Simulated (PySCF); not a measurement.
Lewis adducts of Al(F)3. All species are isolated molecules in the gas phase. One relaxed conformer stands for each flexible species; it need not be the lowest. Strings in code marks are SMILES.

All values below come from PBE-D3(BJ)/def2-TZVP // B3LYP-D3(BJ)/def2-SVP (PySCF 2.14.0). Excitations are Tamm–Dancoff values on a coarser integration grid. The basis has no diffuse functions, so Rydberg states are missing or too high.

| species | S1–T1 gap (TDA) (eV) | dipole moment (D) | HOMO (eV) | S1 oscillator strength |
|---|---|---|---|---|
| free Lewis acid | 0.21 | … | -9.61 | 0.000 |
| free base NH3 (`N`) | – | 1.75 | -6.07 | – |
| adduct with H2O ([Al(F)3(H2O)]) | 0.05 | – | -8.58 | 0.000 |
| free base H2O (`O`) | – | 2.05 | -6.97 | – |
| adduct with N(CH3)3 ([Al(F)3(N(CH3)3)]) | … | … | … | 0.001 |
| free base N(CH3)3 (`CN(C)C`) | 0.18 | … | -4.74 | 0.042 |
| adduct with O(CH3)2 | … | – | -8.07 | 0.011 |
| adduct with pyridine ([Al(F)3(pyridine)]) | 0.39 | – | -7.96 | 0.000 |
| free base pyridine (`c1ccncc1`) | 0.64 | 2.16 | -5.84 | … |
| adduct with CH3CN ([Al(F)3(CH3CN)]) | 0.03 | 9.67 | -7.93 | … |
| free base CH3CN (`CC#N`) | – | 3.95 | -8.07 | … |
| adduct with CH3OH ([Al(F)3(CH3OH)]) | 0.06 | – | -8.40 | 0.000 |

### Question
Fill in the missing entries.

### Answer

- free Lewis acid, dipole moment (D): 0.00
- adduct with N(CH3)3 ([Al(F)3(N(CH3)3)]), S1–T1 gap (TDA) (eV): 0.24
- adduct with N(CH3)3 ([Al(F)3(N(CH3)3)]), dipole moment (D): 5.99
- adduct with N(CH3)3 ([Al(F)3(N(CH3)3)]), HOMO (eV): -7.87
- free base N(CH3)3 (`CN(C)C`), dipole moment (D): 0.34
- adduct with O(CH3)2, S1–T1 gap (TDA) (eV): 0.32
- free base pyridine (`c1ccncc1`), S1 oscillator strength: 0.004
- adduct with CH3CN ([Al(F)3(CH3CN)]), S1 oscillator strength: 0.001
- free base CH3CN (`CC#N`), S1 oscillator strength: 0.000
